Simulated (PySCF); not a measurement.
C₂H₃, SMILES [CH]=C (connectivity only; charge and spin as stated), charge +1, multiplicity 1. Atoms are numbered in the order given.

```xyz
5

C      0.0000     0.0000     0.6721
C      0.0000     0.0000    -0.5796
H      0.0000     0.0000     1.7533
H      0.0000    -0.9394    -1.1541
H      0.0000     0.9394    -1.1541
```
Charge +1, spin multiplicity 1.

Coordinates come from a B3LYP-D3(BJ)/def2-TZVP optimisation. The spin state was assumed, not searched. The isomer is the one that the SMILES or the coordinates give; other isomers of the formula were not compared.

All values below come from PySCF with ωB97X/def2-TZVPD.

Mulliken values depend strongly on the basis, most of all with diffuse functions as here. Atomic charges (e):

```
atom    IAO  Mulliken  meta-Löwdin
----  -----  --------  -----------
C1     0.30      0.25         0.33
C2    -0.23     -0.52        -0.16
H3     0.31      0.44         0.27
H4     0.32      0.42         0.28
H5     0.32      0.42         0.28
```
